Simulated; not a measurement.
bcc Hf (high-temperature phase), treated with PBE-D4 (PAW).

Run with plane-wave cutoff 500 eV, scalar-relativistic PAW data made under PBE.

Computed at the level's own relaxed cell.

Q: Estimate the volume per atom and lattice constant a that the calculation returns.

A: 
- volume per atom: 22.02 Å³/atom
- lattice constant a: 3.531 Å

Note: symmetry holds this phase in the static calculation, where it need not be a minimum; the relaxation could not lower the start's symmetry, so the cell can be a saddle point above a distorted one.

Spin–orbit coupling is not included.

Computed values are for the static lattice.
